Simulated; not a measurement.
Isolated molecules relaxed with PBE0-D4/def2-TZVP; ΔE leaves out vibrations. CCSD(T)/CBS adds triple-zeta CCSD(T) − MP2 to the extrapolated MP2 energy (def2 sets, frozen cores). DFT in def2-TZVPP. Each species was taken in one conformer, which may not be the lowest.

Reaction (substitution at a C–C bond): `C#CC(N)(F)S` + ethanol → `C#COCC` + `NC(F)S`

| level | ΔE (kcal/mol) |
| --- | --- |
| PBE-D4 | 8.1 |
| PBE0-D4 | 8.2 |
| MP2/def2-QZVPP | 12.1 |
| CCSD/CBS(def2) | 10.8 |

**Question.** What does CCSD(T)/CBS give? (Best estimate.)

**Answer.** The program gave: +11.1 kcal/mol. The listed levels differ from it by -3.0, -2.9, 1.0, -0.3 kcal/mol.

Largest T1 diagnostic among the species: 0.013.

In def2-TZVPP, CCSD(T) changes the Hartree–Fock value by +4.2 kcal/mol (the triples alone add +0.4 kcal/mol) and MP2 changes it by +5.3 kcal/mol. The D4 term adds +0.8 kcal/mol with B3LYP and +0.4 kcal/mol with PBE0; it sums over pairs of atoms, weighted by their polarisabilities, and B3LYP, whose exchange is more repulsive, gets the larger term.

B3LYP here is the variant with VWN-RPA as its local correlation; programs differ in this.

CCSD(T)/CBS has its own doubt, a few kJ/mol and more with outer-core shells, so smaller differences from it don't rank the levels.

Wall times of runs on species here (8 to 11 atoms): PBE-D4/def2-TZVPP single point (4 runs), 1.7 to 2.3 s each on 2 to 4 threads; PBE0-D4/def2-TZVP vibrational analysis (2 runs), 63 to 85 s each on 2 threads. They ran on Arm Neoverse V2 or Intel Xeon 6975P-C (where recorded). Some hosts were shared, and the program was a development build.
